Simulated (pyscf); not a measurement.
Elementary routes open to CH₄ (SMILES C) + :HSi–Cl (SMILES [SiH]Cl) [singlet] in the gas phase (singlet surface):
A. H₃C–SiH: (SMILES C[SiH]) [singlet] + HCl (SMILES Cl) (C–H, Cl–Si broken; C–Si, Cl–H formed)
B. H₃C–SiH₂–Cl (SMILES C[SiH2]Cl) (C–H broken; C–Si, H–Si formed)

PySCF, gas phase, ωB97X-D3(BJ)/def2-SVP geometries. Correlated levels are frozen-core, on RHF or UHF. ΔMP2 is the change of the MP2 total energy from the triple- to the quadruple-zeta basis.

**Question.** Rank the routes by free-energy barrier at 1200 K, lowest first, for CCSD(T)/def2-TZVPP + ΔMP2(QZVPP) energies (ideal gas, 1 atm, RRHO with modes under 100 cm⁻¹ raised to 100, one conformer, R ln 2 for chiral ones without a mode under 150 cm⁻¹).

**Answer.** B (285.6 kJ/mol), A (314.9 kJ/mol)

Route B is the fastest of these, ahead of the next by 29.3 kJ/mol. The most stable products are those of B (ΔG = -31.1 kJ/mol), so kinetics and thermodynamics agree. At 298 K B is still the fastest. A: On the product side the descent ends in a complex, 30.8 kJ/mol under the separated species and 42.7 kJ/mol under the saddle at ωB97X-D3(BJ)/def2-TZVP. A third route, to H₃C–Si:–Cl [singlet] + H₂, is not ranked here and has a lower barrier than both A and B. Only these routes are compared; each barrier is that of the saddle found, and lower ones may exist. The CCSD(T) − MP2 part came from the unnamed code, without density fitting, on the same reference.
